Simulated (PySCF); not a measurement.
An unknown is described by computed data only.

Formula: C3H3NO.

| Property | Result |
| --- | --- |
| 13C NMR | chemical shifts (computed TMS as zero) by class: 164.8 (1 C), 152.8 (1 C), 110.7 (1 C) ppm [GIAO PBE0/pcSseg-1] |
| Triplet | lowest triplet excitation (Tamm–Dancoff): 4.33 eV [TDA CAM-B3LYP/def2-SVPD] |
| NMR, other nuclei | isotropic shieldings of nuclei other than C and H, by class: -156 (1 N), -74 (1 O) ppm [GIAO PBE0/pcSseg-1] |
| XPS | C1s 291.2, C1s 291.9, C1s 292.5, N1s 406.2, O1s 540.8 eV [ΔSCF SCAN, pcX-2 on the ionised atom, pcseg-1 elsewhere, spin-free X2C] |
| Polarisability | 41.3 au [CAM-B3LYP/def2-SVPD] |
| Rotational structure | rotational constants A, B, C: 9.935, 9.872, 4.952 GHz [GFN2-xTB] |
| 1H NMR | chemical shifts (computed TMS as zero) by class: 8.68 (1 H), 8.38 (1 H), 6.55 (1 H) ppm [GIAO PBE0/pcSseg-1] |
| Couplings | largest of the computed one-bond spin–spin couplings (means over like bonds): 13C–1H +210.8, 13C–1H +199.1, 13C–1H +189.4, 13C–13C +77.0, 13C–13C +54.0, 17O–15N -45.5, 17O–13C +37.3, 15N–13C +4.4 Hz [B3LYP/pcJ-1] |
| UV, strongest line | among the 8 lowest singlet transitions: S8 at 8.71 eV (142 nm, f = 0.331) [TDDFT CAM-B3LYP/def2-SVPD] |

Electronic properties: PySCF, gas phase, density fitting. Levels stand in brackets. Geometry: GFN2-xTB; no solvent, vibrations or thermal averaging. NMR classes are plain means over equivalent atoms (diastereotopic ones count apart unless rotation or inversion swaps them), as if these changed places fast.

Question: Propose a structure and show how it fits.

Answer: Numbering: `[cH:1]1[cH:2][n:3][o:4][cH:5]1`. Its formula, C3H3NO, gives 3 degrees of unsaturation: 1 ring and 2 π bonds in the structure found (Kekulé form). 3 carbons fall into 3 classes; from least to most shielded: aromatic CH next to a ring oxygen [C5] (164.8 ppm), aromatic CH next to a ring nitrogen [C2] (152.8 ppm), aromatic CH carbon [C1] (110.7 ppm). Hydrogen classes from least to most shielded: 1 H on an aromatic CH next to a ring oxygen, C5 (8.68 ppm), 1 H on an aromatic CH next to a ring nitrogen, C2 (8.38 ppm), 1 H on an aromatic CH carbon, C1 (6.55 ppm). The other shieldings belong to: -156 ppm, pyridine-type nitrogen [N3]; -74 ppm, ring oxygen [O4]. The couplings run between: +210.8 Hz, aromatic CH next to a ring oxygen [C5] and its hydrogen; +199.1 Hz, aromatic CH next to a ring nitrogen [C2] and its hydrogen; +189.4 Hz, aromatic CH carbon [C1] and its hydrogen; +77.0 Hz, aromatic CH carbon [C1] and aromatic CH next to a ring oxygen [C5]; +54.0 Hz, aromatic CH carbon [C1] and aromatic CH next to a ring nitrogen [C2]; -45.5 Hz, ring oxygen [O4] and pyridine-type nitrogen [N3]; +37.3 Hz, ring oxygen [O4] and aromatic CH next to a ring oxygen [C5]; +4.4 Hz, pyridine-type nitrogen [N3] and aromatic CH next to a ring nitrogen [C2]. The core levels belong to: C1s 291.2 eV, aromatic CH carbon [C1]; C1s 291.9 eV, aromatic CH next to a ring nitrogen [C2]; C1s 292.5 eV, aromatic CH next to a ring oxygen [C5]; N1s 406.2 eV, pyridine-type nitrogen [N3]; O1s 540.8 eV, ring oxygen [O4]. The optimised geometry has point group Cs and is an asymmetric top. Structure: `c1cnoc1` (isoxazole). Computed isomers that give other values at the same levels: `CC(=O)C#N` (smallest rotational constant: 3.071 GHz; this holds for the one conformer computed); `C=CN=C=O` (core binding energies: C1s 290.4, C1s 292.5, C1s 294.8, N1s 406.3, O1s 539.4 eV); `C#CC(N)=O` (13C chemical shifts (computed TMS as zero) by class: 153.4 (1 C), 81.0 (1 C), 80.2 (1 C) ppm). The assignments are read from this structure; whether some other isomer fits the data as well wasn't checked.

Time and hardware: 7 timed runs behind this (inputs of 8 atoms) took 5.2 to 25 s of wall time each (median 10 s), on one thread (processor not recorded). Of these: PBE0/pcSseg-1 NMR shielding (2 runs), 5.2 to 5.4 s each; TDDFT CAM-B3LYP/def2-SVPD (2 runs), 7.6 to 10 s each; B3LYP/pcJ-1 indirect spin-spin coupling, 16 s. This isn't a like-for-like benchmark.
